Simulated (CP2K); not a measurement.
# singlet C2H6B−: levels of theory compared

Wanted: a comparison of 3 runs (B3LYP/6-31G*, PBE0/TZV2P-MOLOPT-PBE0-GTH, revPBE-D3(BJ)/TZV2P-MOLOPT-PBE-GTH) of singlet C2H6B−. 

The results are computed with CP2K 2026.2.

2 further runs of the same task are left out: 1 that didn't finish, 1 set aside as unsound or not needed.

**1. The molecule**

C2H6B− has 9 atoms, charge -1, and is taken as a singlet. SMILES of the parent species: `[CH2]BC`. The shape is that of a PBE0-D4/def2-TZVP optimisation. This is one conformer, not always the lowest. That shape belongs to the parent species and isn't relaxed for this state.

Bond lengths: C1–B2 1.531 Å, B2–C3 1.561 Å, C1–H4 1.088 Å, C1–H5 1.087 Å, B2–H6 1.202 Å, C3–H7 1.092 Å, C3–H8 1.097 Å, C3–H9 1.097 Å. Some angles: C1–B2–C3 122.9°, C1–B2–H6 118.3°, C3–B2–H6 118.8°, B2–C1–H4 122.7°, B2–C1–H5 123.3°, B2–C3–H7 115.2°, B2–C3–H8 109.8°, B2–C3–H9 110.0°, H4–C1–H5 113.9°, H7–C3–H8 108.4°.

**2. A single-point energy at B3LYP/6-31G(d) (spherical functions) (run 1)**

mol.inp reads:

```
&GLOBAL
  PROJECT_NAME mol
  RUN_TYPE ENERGY
  PRINT_LEVEL MEDIUM
&END GLOBAL

&FORCE_EVAL
  METHOD Quickstep
  &DFT
    BASIS_SET_FILE_NAME ./6_31gs.basis
    POTENTIAL_FILE_NAME POTENTIAL
    CHARGE -1
    &QS
      METHOD GAPW
      EPS_DEFAULT 1.0E-10
    &END QS
    &MGRID
      CUTOFF 280
      REL_CUTOFF 50
      NGRIDS 4
    &END MGRID
    &POISSON
      PERIODIC NONE
      POISSON_SOLVER WAVELET
    &END POISSON
    &SCF
      SCF_GUESS ATOMIC
      EPS_SCF 1.0E-07
      MAX_SCF 150
      ADDED_MOS 10
      &DIAGONALIZATION
        ALGORITHM STANDARD
      &END DIAGONALIZATION
      &MIXING
        METHOD DIRECT_P_MIXING
        ALPHA 0.4
      &END MIXING
    &END SCF
    &XC
      &XC_FUNCTIONAL
        &HYB_GGA_XC_B3LYP
        &END HYB_GGA_XC_B3LYP
      &END XC_FUNCTIONAL
      &HF
        FRACTION 0.2
        &SCREENING
          EPS_SCHWARZ 1.0E-10
        &END SCREENING
        &MEMORY
          MAX_MEMORY 1050
        &END MEMORY
      &END HF
    &END XC
    &PRINT
      &MOMENTS
        PERIODIC F
        REFERENCE COM
        MAX_MOMENT 1
      &END MOMENTS
      &MO ON
        ENERGIES T
        OCCUPATION_NUMBERS T
        NDIGITS 6
        &EACH
          QS_SCF 0
        &END EACH
        ADD_LAST NUMERIC
      &END MO
      &LOWDIN ON
      &END LOWDIN
      &HIRSHFELD OFF
      &END HIRSHFELD
    &END PRINT
  &END DFT
  &SUBSYS
    &CELL
      ABC 13.4 13.4 13.4
      PERIODIC NONE
    &END CELL
    &COORD
      C     -0.840100     0.743300    -1.023500
      B      0.191800     0.540800     0.089100
      C      0.525000    -0.860100     0.691800
      H     -1.406600    -0.078400    -1.457800
      H     -1.074500     1.714900    -1.450600
      H      0.769100     1.506600     0.513000
      H     -0.036500    -1.695300     0.267500
      H      1.596100    -1.069200     0.576400
      H      0.364200    -0.849200     1.777100
    &END COORD
    &TOPOLOGY
      &CENTER_COORDINATES
      &END CENTER_COORDINATES
    &END TOPOLOGY
    &KIND C
      BASIS_SET 6-31Gs
      POTENTIAL ALL
      LEBEDEV_GRID 194
      RADIAL_GRID 100
    &END KIND
    &KIND B
      BASIS_SET 6-31Gs
      POTENTIAL ALL
      LEBEDEV_GRID 194
      RADIAL_GRID 100
    &END KIND
    &KIND H
      BASIS_SET 6-31Gs
      POTENTIAL ALL
      LEBEDEV_GRID 194
      RADIAL_GRID 100
    &END KIND
  &END SUBSYS
&END FORCE_EVAL
```

Run with:

```
$ OMP_NUM_THREADS=1 cp2k.psmp -i mol.inp > mol.out 2>&1
```

Log:

```text
CP2K| version string:                                       CP2K version 2026.2
[...]
 GLOBAL| Method name                                                        CP2K
[...]
 GLOBAL| Run type                                                         ENERGY
[...]
 DFT| Spin restricted Kohn-Sham (RKS) calculation                            RKS
 DFT| Multiplicity                                                             1
[...]
 DFT| Charge                                                                  -1
[...]
 FUNCTIONAL| HYB_GGA_XC_B3LYP:
[...]
 QS| Method:                                                                GAPW
[...]
 QS| Density cutoff [a.u.]:                                                140.0
[...]
 QS| Relative density cutoff [a.u.]:                                        25.0
[...]
                             - Atoms:                                          9
[...]
                             - Spherical basis functions:                     54
[...]
 Number of electrons:                                                         24
[...]
     1 P_Mix/Diag. 0.40E+00    3.7     0.84799445      -107.5327546936 -1.08E+02
[...]
    14 DIIS/Diag.  0.14E-06    2.3     0.00000007      -104.6437165132 -1.04E-12
  *** SCF run converged in    14 steps ***
[...]
  Overlap energy of the core charge distribution:               0.00001179977252
  Self energy of the core charge distribution:                -82.94067480012571
  Core Hamiltonian energy:                                    -17.85469811901308
  Hartree energy:                                              34.85917296101670
  Exchange-correlation energy:                                 -6.05187153489412
  Hartree-Fock Exchange energy:                                -3.32016626117398
[...]
 ENERGY| Total FORCE_EVAL ( QS ) energy [hartree]           -104.643716513220568
[...]
```

It took 35 s on 1 thread of Arm Neoverse V2, shared host; peak memory 0.97 GiB.

**3. The energy at PBE0/TZV2P-MOLOPT-PBE0-GTH (core potential) (run 2)**

calc.inp reads:

```
&GLOBAL
  PROJECT_NAME calc
  RUN_TYPE ENERGY
  PRINT_LEVEL MEDIUM
&END

&FORCE_EVAL
  METHOD QS
  &DFT
    BASIS_SET_FILE_NAME BASIS_MOLOPT_UZH
    BASIS_SET_FILE_NAME BASIS_ADMM_UZH
    POTENTIAL_FILE_NAME POTENTIAL_UZH
    CHARGE -1
    ! Quickstep
    &QS
      METHOD GPW
      EPS_DEFAULT 1.0E-10
    &END
    ! real-space grids
    &MGRID
      CUTOFF 400
      REL_CUTOFF 50
      NGRIDS 4
    &END
    &POISSON
      PERIODIC NONE
      POISSON_SOLVER WAVELET
    &END
    ! SCF settings
    &SCF
      SCF_GUESS ATOMIC
      EPS_SCF 1.0E-06
      MAX_SCF 150
      ADDED_MOS 3
      &DIAGONALIZATION
        ALGORITHM STANDARD
      &END
      &MIXING
        METHOD DIRECT_P_MIXING
        ALPHA 0.4
      &END
    &END
    &XC
      &XC_FUNCTIONAL
        &PBE
          SCALE_X 0.75
          SCALE_C 1.0
        &END
      &END
      &HF
        FRACTION 0.25
        &SCREENING
          EPS_SCHWARZ 1.0E-09
        &END
        &MEMORY
          MAX_MEMORY 1050
        &END
      &END
    &END
    &AUXILIARY_DENSITY_MATRIX_METHOD
      ADMM_TYPE ADMMS
      EXCH_CORRECTION_FUNC PBEX
    &END
    ! extra output
    &PRINT
      &MOMENTS
        PERIODIC F
        REFERENCE COM
        MAX_MOMENT 1
      &END
      &MO ON
        ENERGIES T
        OCCUPATION_NUMBERS T
        NDIGITS 6
        &EACH
          QS_SCF 0
        &END
        ADD_LAST NUMERIC
      &END
      &HIRSHFELD OFF
      &END
    &END
  &END
  ! structure
  &SUBSYS
    ! box in angstrom
    &CELL
      ABC 13.4 13.4 13.4
      PERIODIC NONE
    &END
    &COORD
      C     -0.840100     0.743300    -1.023500
      B      0.191800     0.540800     0.089100
      C      0.525000    -0.860100     0.691800
      H     -1.406600    -0.078400    -1.457800
      H     -1.074500     1.714900    -1.450600
      H      0.769100     1.506600     0.513000
      H     -0.036500    -1.695300     0.267500
      H      1.596100    -1.069200     0.576400
      H      0.364200    -0.849200     1.777100
    &END
    &TOPOLOGY
      &CENTER_COORDINATES
      &END
    &END
    &KIND C
      BASIS_SET ORB TZV2P-MOLOPT-PBE0-GTH-q4
      BASIS_SET AUX_FIT admm-tzp-q4
      POTENTIAL GTH-PBE0-q4
    &END
    &KIND B
      BASIS_SET ORB TZV2P-MOLOPT-PBE0-GTH-q3
      BASIS_SET AUX_FIT admm-tzp-q3
      POTENTIAL GTH-PBE0-q3
    &END
    &KIND H
      BASIS_SET ORB TZV2P-MOLOPT-PBE0-GTH-q1
      BASIS_SET AUX_FIT admm-tzp-q1
      POTENTIAL GTH-PBE0-q1
    &END
  &END
&END
```

Run with:

```
$ OMP_NUM_THREADS=1 cp2k.psmp -i calc.inp -o calc.out
```

Log:

```text
CP2K| version string:                                       CP2K version 2026.2
[...]
 GLOBAL| Method name                                                        CP2K
[...]
 GLOBAL| Run type                                                         ENERGY
[...]
 DFT| Spin restricted Kohn-Sham (RKS) calculation                            RKS
 DFT| Multiplicity                                                             1
[...]
 DFT| Charge                                                                  -1
[...]
 FUNCTIONAL| PBE:
 QS| Method:                                                                 GPW
[...]
 QS| Density cutoff [a.u.]:                                                200.0
[...]
 QS| Relative density cutoff [a.u.]:                                        25.0
[...]
                             - Atoms:                                          9
[...]
                             - Spherical basis functions:                    171
[...]
 Number of electrons:                                                         18
[...]
     1 P_Mix/Diag. 0.40E+00    7.1     3.10969198       -15.7626281800 -1.58E+01
[...]
  *** SCF run converged in    16 steps ***
[...]
  Overlap energy of the core charge distribution:               0.00000243969850
  Self energy of the core charge distribution:                -41.31011944808915
  Core Hamiltonian energy:                                     13.39890794424521
  Hartree energy:                                              17.03023651627263
  Exchange-correlation energy:                                 -5.30182382663742
  Hartree-Fock Exchange energy:                                -1.58323075833161
  Total energy:                                               -17.76602713284184
[...]
 ENERGY| Total FORCE_EVAL ( QS ) energy [hartree]            -17.766027132841842
[...]
```

It took 93 s on 1 thread of Arm Neoverse V2, shared host; peak memory 1.8 GiB.

**4. A single-point energy at revPBE-D3(BJ)/TZV2P-MOLOPT-PBE-GTH (core potential) (run 3)**

run.inp reads:

```
&force_eval
  method Quickstep
  &dft
    basis_set_file_name BASIS_MOLOPT_UZH
    potential_file_name POTENTIAL_UZH
    charge -1
    multiplicity 1
    &qs
      method GPW
      eps_default 1.0E-10
    &end qs
    &mgrid
      cutoff 400
      rel_cutoff 50
      ngrids 4
    &end mgrid
    &poisson
      periodic NONE
      poisson_solver WAVELET
    &end poisson
    &scf
      scf_guess ATOMIC
      eps_scf 1.0E-06
      max_scf 40
      &ot ON
        minimizer CG
        preconditioner FULL_ALL
      &end ot
      &outer_scf
        eps_scf 1.0E-06
        max_scf 10
      &end outer_scf
    &end scf
    &xc
      &xc_functional
        &pbe
          parametrization REVPBE
        &end pbe
      &end xc_functional
      &vdw_potential
        potential_type PAIR_POTENTIAL
        &pair_potential
          type DFTD3(BJ)
          parameter_file_name dftd3.dat
          reference_functional revPBE
          r_cutoff 15
        &end pair_potential
      &end vdw_potential
    &end xc
    &print
      &moments
        periodic F
        reference COM
        max_moment 1
      &end moments
      &mo_cubes
        nlumo 5
        nhomo -1
        write_cube F
      &end mo_cubes
      &hirshfeld OFF
      &end hirshfeld
    &end print
  &end dft
  &subsys
    &cell
      abc [angstrom] 13.4 13.4 13.4
      periodic NONE
    &end cell
    &coord
      C      5.765150     7.433500     5.516850
      B      6.797050     7.231000     6.629450
      C      7.130250     5.830100     7.232150
      H      5.198650     6.611800     5.082550
      H      5.530750     8.405100     5.089750
      H      7.374350     8.196800     7.053350
      H      6.568750     4.994900     6.807850
      H      8.201350     5.621000     7.116750
      H      6.969450     5.841000     8.317450
    &end coord
    &kind C
      basis_set TZV2P-MOLOPT-PBE-GTH-q4
      potential GTH-PBE-q4
    &end kind
    &kind B
      basis_set TZV2P-MOLOPT-PBE-GTH-q3
      potential GTH-PBE-q3
    &end kind
    &kind H
      basis_set TZV2P-MOLOPT-PBE-GTH-q1
      potential GTH-PBE-q1
    &end kind
  &end subsys
&end force_eval

&global
  project_name run
  run_type ENERGY
  print_level MEDIUM
&end global
```

Run with:

```
$ OMP_NUM_THREADS=1 cp2k.psmp -i run.inp > run.out 2>&1
```

Log:

```text
CP2K| version string:                                       CP2K version 2026.2
[...]
 GLOBAL| Method name                                                        CP2K
[...]
 GLOBAL| Run type                                                         ENERGY
[...]
 DFT| Spin restricted Kohn-Sham (RKS) calculation                            RKS
 DFT| Multiplicity                                                             1
[...]
 DFT| Charge                                                                  -1
[...]
 FUNCTIONAL| PBE:
[...]
 QS| Method:                                                                 GPW
[...]
 QS| Density cutoff [a.u.]:                                                200.0
[...]
 QS| Relative density cutoff [a.u.]:                                        25.0
[...]
                             - Atoms:                                          9
[...]
                             - Spherical basis functions:                    171
[...]
 Number of electrons:                                                         18
[...]
     1 OT CG       0.15E+00    3.8     0.12107772       -15.9116603143 -1.59E+01
[...]
  *** SCF run converged in    20 steps ***
[...]
  Overlap energy of the core charge distribution:               0.00000337083285
  Self energy of the core charge distribution:                -41.15565474351476
  Core Hamiltonian energy:                                     13.46293936219593
  Hartree energy:                                              16.82278941888669
  Exchange-correlation energy:                                 -6.92443099918316
  Dispersion energy:                                           -0.01203168832919
  Total energy:                                               -17.80638527911164
[...]
 HOMO - LUMO gap [eV] :    4.281724
 ENERGY| Total FORCE_EVAL ( QS ) energy [hartree]            -17.806385279111645
[...]
```

Run time: 1.8 min. Hardware: 1 thread of Arm Neoverse V2, shared host; peak memory 1.4 GiB.

**5. Overview of the runs**

| run | level | core potential | scheme | energy (Eh) | HOMO energy (eV) | LUMO energy (eV) | HOMO–LUMO gap (eV) | wall time |
| --- | --- | --- | --- | --- | --- | --- | --- | --- |
| 1 | B3LYP/6-31G* (spherical functions) | none | GAPW | -104.643717 | 1.85 | 7.94 | 6.10 | 35 s |
| 2 | PBE0/TZV2P-MOLOPT-PBE0-GTH (core potential) | GTH-PBE0 | GPW | -17.766027 | 0.69 | 6.78 | 6.10 | 93 s |
| 3 | revPBE-D3(BJ)/TZV2P-MOLOPT-PBE-GTH (core potential) | GTH-PBE | GPW | -17.806385 | 1.67 | 5.95 | 4.28 | 1.8 min |

**6. Outcome**

| quantity | value |
| --- | --- |
| run 3: total energy | -17.80639 Eh |
| run 3: HOMO energy | 1.67 eV |
| run 3: LUMO energy | 5.95 eV |
| run 3: HOMO–LUMO gap (to an unbound level, set by the basis) | 4.28 eV |
| run 3: dispersion energy | -31.59 kJ/mol |

The HOMO–LUMO gap runs from 4.28 eV (revPBE-D3(BJ)/TZV2P-MOLOPT-PBE-GTH) to 6.10 eV (B3LYP/6-31G*). The two ends differ in method and basis and core potential. The empty levels of an anion lie above zero and hang on the basis. Totals of different functionals can't be ranked against each other. Some runs of one species differ in core potentials or relativity; totals across that change don't compare. In runs 1, 2, 3 the HOMO lies above zero, so the outermost electron may be held by the basis alone. All runs together took 4 min, the longest 1.8 min.
